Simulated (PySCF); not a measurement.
## HOMO energy and vertical ionisation energy

ωB97X-D3(BJ)/ma-def2-TZVP single points (PySCF) on relaxed neutral molecules. The ionisation energy is the difference of two SCF energies at the neutral's structure.

```tsv
molecule	−ε(HOMO) / eV	vertical ionisation energy / eV
trans-1,3-pentadiene, `C=C/C=C/C` (C5H8)	8.67	8.50
1,1-dimethylallene, `C=C=C(C)C` (C5H8)	9.22	?
`C=C=C=C` (C4H4)	9.29	9.23
2-methyl-1-pentene, `C=C(C)CCC` (C6H12)	9.38	9.16
1,2-butadiene, `C=C=CC` (C4H6)	9.59	9.47
1,2-pentadiene, `C=C=CCC` (C5H8)	9.60	9.39
methylenecyclopropane, `C=C1CC1` (C4H6)	9.81	9.71
allene, `C=C=C` (C3H4)	10.15	10.13
```

**Question.** Fit a straight line to the complete rows and predict the ionisation energy of 1,1-dimethylallene, `C=C=C(C)C` (C5H8).

**Answer.** IE = -0.891 + 1.08·(−ε) (7 points, rms 0.06 eV, correlation 0.991). At 9.22 this gives 9.07 eV; the calculation itself gave 8.99 eV, so the fit is off by 0.08.

(1,1-dimethylallene) Hardware: 1 thread of Intel Xeon Platinum 8488C, shared with other jobs. Command: `OMP_NUM_THREADS=1 python redox_run.py task.json out`. Structures, frequencies and single points: 12 min.
